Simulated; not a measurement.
## How far each method lies from UCCSDT(Q) for HGeN⁺, quartet

Geometry: that of the HGeN, triplet, kept fixed.

```xyz
3

Ge    0.0000   -0.0292    0.3009
N     0.0000    0.0385   -1.5921
H     0.0000    1.5661    0.4378
```

Basis cc-pVTZ. Correlated methods freeze the noble-gas cores and the filled d shells of p-block atoms, which leaves 9 electrons in 72 orbitals. Prefix R: restricted or restricted open-shell reference; prefix U: unrestricted. Active spaces: valence = (9e, 9o) chosen from the atoms' valence shells. No spin–orbit coupling is included, and no scalar relativity.

Full CI isn't at hand for all of this; UCCSDT(Q) serves as the reference, and is uncertain by about the last step of the cluster series. The frozen core follows each run's orbitals, which can shift R against U totals by a few meV for light atoms and by up to 0.1 eV past Ca.

```
UHF ⟨S²⟩                          : 3.836
T1 diagnostic (RCCSD)             : 0.0998
largest doubles amplitude (RCCSD) : 0.060
T1 diagnostic (UCCSD)             : 0.0459
```

Q: From what is known of these methods and the diagnostics, rank them by the size of their error in total energy against UCCSDT(Q) in cc-pVTZ, smallest first (an estimate: the text doesn't fix the numbers).
A. UMP2
B. UCCSDT
C. UCCSD
D. UCCSD(T)
E. UHF

A: B (0.47 mEh), D (2.17 mEh), C (10.08 mEh), A (47.86 mEh), E (227.92 mEh).

All errors are against UCCSDT(Q) in cc-pVTZ. T1 is large (0.100) while the doubles stay small, which points to orbital relaxation. Within each family the higher level lies nearer, as is usual though not guaranteed.

Natural occupations of CASSCF (valence space) about the gap: 1.989 1.971 1.925 1.011 1.001 0.988 0.047 0.038 0.029; effectively unpaired electrons, Σ n²(2−n)², 3.04.

Time and hardware: 82 timed runs behind this (inputs of 3 atoms) took 1.1 s to 1.9 min of wall time each (median 20 s), on 1 to 2 threads of AMD EPYC 7R13, plus one NVIDIA H100 GPU for 16 of the runs. Of these: CCSDT(Q)/cc-pVTZ (10 runs), 25 to 61 s each on one NVIDIA H100 GPU, with 2 threads; CCSD(T)/cc-pVTZ (10 runs), 8 s to 1.9 min each on one thread. Each time covers all that its run computed. The hosts and some GPUs were shared with other jobs. The program was a development build.
